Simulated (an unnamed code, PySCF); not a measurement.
Molecule: AlH, charge 0, multiplicity 1. SMILES: [AlH]
Geometry: optimised at B3LYP-D3(BJ)/def2-TZVP (unnamed code).

Property: atomisation energy (electronic, to ground-state atoms), in kcal/mol. Cores are frozen in the correlated levels unless marked. Open shells are spin-unrestricted. Spin-orbit coupling is left out. No relativistic terms. The coupled-cluster limit lacks core correlation, which all-electron functionals hold. Basis-set limits of correlation are two-point, X^-3; Hartree-Fock from the larger set (for Q and 5 zeta extrapolated as (X+1)exp(-9√X)).

```tsv
level	program	atomisation energy (kcal/mol)
HF-D4/def2-TZVPD	PySCF + dftd4	53.7
SVWN5/def2-TZVPD	unnamed code	77.6
TPSS/def2-TZVPD	PySCF	74.4
B3LYP/def2-TZVPD	unnamed code	73.0
r2SCANh/def2-TZVPD	unnamed code	69.4
PW6B95-D3(BJ)/def2-TZVPD	PySCF + dftd3	72.7
HSE06-D4/def2-TZVPD	unnamed code + dftd4	69.3
```

**Question.** Predict the CCSD(T)/CBS(cc-pV(Q+d)Z,cc-pV(5+d)Z) result (unnamed code).

**Answer.** 73.6 kcal/mol, so HSE06-D4/def2-TZVPD differs from it by -4.3 kcal/mol.
